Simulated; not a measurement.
A made-up structure of C$_{3}$H$_{5}$O (charge +1), singlet:

| atom | x (Å) | y (Å) | z (Å) |
| --- | --- | --- | --- |
| C1 | -0.2653 | 1.0818 | -0.1025 |
| C2 | 0.0341 | -0.2301 | 0.4816 |
| C3 | 0.5432 | -1.3342 | -0.2711 |
| O4 | -0.6583 | -1.5601 | -0.2980 |
| H5 | -1.2559 | 1.4219 | 0.2065 |
| H6 | -0.1623 | 1.1102 | -1.1861 |
| H7 | 0.4634 | 1.7768 | 0.3402 |
| H8 | -0.0860 | -0.4032 | 1.5488 |
| H9 | -1.4644 | -2.0467 | -0.0652 |

It is relaxed with PBE-D4/def2-SVP and then PBE0-D4/def2-TZVP. Atoms count as bonded within 1.22 times the sum of their covalent radii (H–H: 0.88 Å). The end point is not checked to be a true minimum.

(1) Does its bonding change? (A judgement: the text doesn't fix the answer.)

Results:

(1) The calculation gives: Yes. Formed: none; broken: C2–O4.

Where it ends: The first stage lowers the energy by 4.32 eV in 23 steps. It ends as C₃H₅O ([CH3][CH][C][OH]), total charge +1:
```
9
angstrom
C -0.1777 1.2895 -0.0520
C -0.1823 -0.0562 0.6218
C -0.5863 -1.1563 0.1218
O -1.1011 -2.1871 -0.2956
H -0.7634 1.9744 0.5640
H -0.5975 1.2483 -1.0539
H 0.8509 1.6514 -0.0950
H 0.2126 -0.1570 1.6385
H -0.5067 -2.7906 -0.7953
```

Labels in which every atom is bracketed show which atoms are joined, not bond orders.

For scale, one of the runs: PBE0-D4/def2-TZVP relaxation, 154 basis functions, launched by `dft run in.yaml --threads 2 --pin off --events-out ev --progress --plain --max-ram 4352MiB`. The run took about 27 s on 2 CPU threads of an Arm Neoverse V2 (shared host).
